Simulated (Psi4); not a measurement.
# MP2/cc-pVDZ run of C2H6O (ethanol)

What is the vertical ionisation energy of C2H6O (ethanol) at MP2/cc-pVDZ? 

Program for the calculation: Psi4 1.11.

### 1 The system as given

The species is C2H6O (9 atoms), meant as a singlet with charge 0. As SMILES, `CCO`. Geometry: relaxed at PBE0-D4/def2-TZVP. This is one conformer, not always the lowest.

Bond lengths: C1–C2 1.513 Å, C2–O3 1.413 Å, C1–H4 1.093 Å, C1–H5 1.092 Å, C1–H6 1.095 Å, C2–H7 1.093 Å, C2–H8 1.099 Å, O3–H9 0.961 Å. Some angles: C1–C2–O3 112.9°, C1–C2–H7 110.3°, C1–C2–H8 110.2°, O3–C2–H7 105.5°, O3–C2–H8 110.8°, C2–C1–H4 110.8°, C2–C1–H5 110.6°, C2–C1–H6 111.1°, C2–O3–H9 108.2°, H7–C2–H8 107.0°.

### 2 The energy at MP2/cc-pVDZ

Input file c2h6o.xyz:

```xyz
9
C2H6O
C     -0.536400     0.571600    -0.468400
C      0.307400    -0.600000    -0.015300
O      1.205500    -0.261400     1.021600
H     -1.182000     0.285400    -1.302900
H      0.097600     1.400900    -0.789000
H     -1.181600     0.928100     0.340800
H      0.932300    -0.956600    -0.837500
H     -0.337800    -1.437600     0.285600
H      0.695000     0.069600     1.765000
```

Input file calc.py:

```python
import psi4

psi4.set_memory('1600 MB')
psi4.set_num_threads(1)
psi4.core.set_output_file('psi4.out', False)

with open('c2h6o.xyz') as f:
    atoms = ''.join(f.readlines()[2:])
molecule = psi4.geometry('0 1\n' + atoms + 'symmetry c1\nno_reorient\nno_com')

options = {'basis': 'cc-pVDZ', 'puream': True, 'e_convergence': 1e-09, 'd_convergence': 1e-08, 'scf_type': 'pk', 'num_frozen_docc': 3, 'mp2_type': 'conv'}
psi4.set_options(options)

e = psi4.energy("mp2", molecule=molecule)
print('E =', round(e, 9))
```

Run with:

```
$ python calc.py
```

psi4.out, cut to the lines that bear on the results:

```text
[...]
  Running in c1 symmetry.
[...]
  Nuclear repulsion =   81.967640095839926
[...]
  Multiplicity = 1
[...]
  Nalpha       = 13
  Nbeta        = 13
[...]
    Number of basis functions: 72
[...]
   @RHF iter   1:  -153.99133955648270   -5.71895e-01   5.89444e-03 ADIIS/DIIS
[...]
   @RHF iter  11:  -154.09234003256230   -7.58860e-12   8.53226e-09 DIIS
[...]
    Orbital Energies [Eh]
    ---------------------
    Doubly Occupied:
       1A    -20.548219     2A    -11.275278     3A    -11.223906
       4A     -1.354740     5A     -1.011848     6A     -0.845141
       7A     -0.681522     8A     -0.619595     9A     -0.605577
      10A     -0.540558    11A     -0.522003    12A     -0.476196
      13A     -0.435874
[...]
  @RHF Final Energy:  -154.09234003256230
   => Energetics <=
    Nuclear Repulsion Energy =             81.9676400958399256
    One-Electron Energy =                -371.8390397832465055
    Two-Electron Energy =                 135.7790596548442466
    Total Energy =                       -154.0923400325623049
[...]
 Multipole Moments:
 ------------------------------------------------------------------------------------
     Multipole            Electronic (a.u.)      Nuclear  (a.u.)        Total (a.u.)
 ------------------------------------------------------------------------------------
 L = 1.  Multiply by 2.5417464519 to convert [e a0] to [Debye]
 Dipole X            :        -14.4647152           13.7827175           -0.6819977
 Dipole Y            :          3.8132969           -3.7261620            0.0871349
 Dipole Z            :         -8.9400626            8.9433179            0.0032553
 Magnitude           :                                                    0.6875492
[...]
	SCS-MP2 Total Energy (a.u.)        :  -154.57103351062770
	SOS-MP2 Total Energy (a.u.)        :  -154.53323789201838
	SCSN-MP2 Total Energy (a.u.)       :  -154.29190089881942
[...]
	SOS-PI-MP2 Total Energy (a.u.)     :  -154.60672086859441
[...]
	MP2 Total Energy (a.u.)            :  -154.57314177127029
[...]
```

The script printed:

```text
E = -154.573141771
```

It took 5.1 s on 1 thread of Intel Xeon Platinum 8223CL at 3.00GHz (Skylake/Cascade Lake), shared host; peak memory 0.3 GiB.

### 3 The doublet cation, same level

Input file job.dat:

```
memory 1.6 GB

molecule {
  1 2
  C     -0.536400     0.571600    -0.468400
  C      0.307400    -0.600000    -0.015300
  O      1.205500    -0.261400     1.021600
  H     -1.182000     0.285400    -1.302900
  H      0.097600     1.400900    -0.789000
  H     -1.181600     0.928100     0.340800
  H      0.932300    -0.956600    -0.837500
  H     -0.337800    -1.437600     0.285600
  H      0.695000     0.069600     1.765000
  symmetry c1
}

set {
  basis           cc-pVDZ
  reference       uhf
  puream          true
  e_convergence   1e-09
  d_convergence   1e-08
  scf_type        pk
  num_frozen_docc 3
  mp2_type        conv
  maxiter         100
}

e = energy('mp2')
print_variables()
```

Run with:

```
$ psi4 job.dat job.out -n 1
```

job.out, cut to the lines that bear on the results:

```text
[...]
  Running in c1 symmetry.
[...]
  Nuclear repulsion =   81.967640095839926
[...]
  Multiplicity = 2
[...]
  Nalpha       = 13
  Nbeta        = 12
[...]
    Number of basis functions: 72
[...]
   @UHF iter   1:  -153.60604568143683   -1.86601e-01   4.82405e-03 DIIS/ADIIS
[...]
   @UHF iter  21:  -153.74742042766707   -3.29692e-12   8.97707e-09 DIIS
[...]
   @S^2 Observed:                7.607807450E-01
[...]
    Orbital Energies [Eh]
    ---------------------
    Alpha Occupied:
       1A    -21.046317     2A    -11.548284     3A    -11.450614
       4A     -1.831842     5A     -1.290378     6A     -1.154843
       7A     -1.074390     8A     -1.036563     9A     -0.962527
      10A     -0.842594    11A     -0.775999    12A     -0.752876
      13A     -0.726620
    Alpha Virtual:
      14A     -0.073782    15A      0.004431    16A      0.042105
      17A      0.042645    18A      0.079445    19A      0.093590
      20A      0.104782    21A      0.173774    22A      0.371765
      23A      0.388774    24A      0.409325    25A      0.453632
[...]
  @UHF Final Energy:  -153.74742042766707
   => Energetics <=
    Nuclear Repulsion Energy =             81.9676400958399256
    One-Electron Energy =                -363.7820804228576890
    Two-Electron Energy =                 128.0670198993507256
    Total Energy =                       -153.7474204276670662
  UHF NO Occupations:
  HONO-2 :   11  A 1.9980998
  HONO-1 :   12  A 1.9980153
[...]
 Multipole Moments:
 ------------------------------------------------------------------------------------
     Multipole            Electronic (a.u.)      Nuclear  (a.u.)        Total (a.u.)
 ------------------------------------------------------------------------------------
 L = 1.  Multiply by 2.5417464519 to convert [e a0] to [Debye]
 Dipole X            :          2.6773880           -2.8109399           -0.1335518
 Dipole Y            :         -0.9652918            0.7876083           -0.1776836
 Dipole Z            :          2.4520200           -1.7214091            0.7306108
 Magnitude           :                                                    0.7636752
[...]
	SCS-MP2 Total Energy (a.u.)        :  -154.18165726605264
	SOS-MP2 Total Energy (a.u.)        :  -154.18169752845284
	SCSN-MP2 Total Energy (a.u.)       :  -153.92359115697494
[...]
	SOS-PI-MP2 Total Energy (a.u.)     :  -154.21510345928252
[...]
	MP2 Total Energy (a.u.)            :  -154.18157674125237
[...]
```

It took 6 s on 1 thread of Intel Xeon Platinum 8223CL at 3.00GHz (Skylake/Cascade Lake), shared host; peak memory 0.31 GiB.

### 4 Summary of results

At MP2/cc-pVDZ, 3 core orbitals frozen:

| quantity | value |
| --- | --- |
| singlet C2H6O: total energy | -154.57314 Eh |
| singlet C2H6O: HOMO energy (Hartree–Fock orbitals) | -11.86 eV |
| singlet C2H6O: LUMO energy (Hartree–Fock orbitals) | 4.88 eV |
| singlet C2H6O: HOMO–LUMO gap (Hartree–Fock orbitals) | 16.74 eV |
| singlet C2H6O: correlation energy (3 core orbitals frozen) | -480.8 mEh |
| doublet cation: total energy | -154.18158 Eh |
| doublet cation: HOMO energy (Hartree–Fock orbitals) (highest over α and β) | -19.71 eV |
| doublet cation: LUMO energy (Hartree–Fock orbitals) (lowest over α and β) | -6.84 eV |
| doublet cation: correlation energy (3 core orbitals frozen) | -434.2 mEh |
| doublet cation: ⟨S²⟩ of the reference determinant | 0.761 |
| vertical ionisation energy (to the doublet cation) | 10.655 eV |

In words: Removing an electron at fixed nuclei costs 10.66 eV (246 kcal/mol).
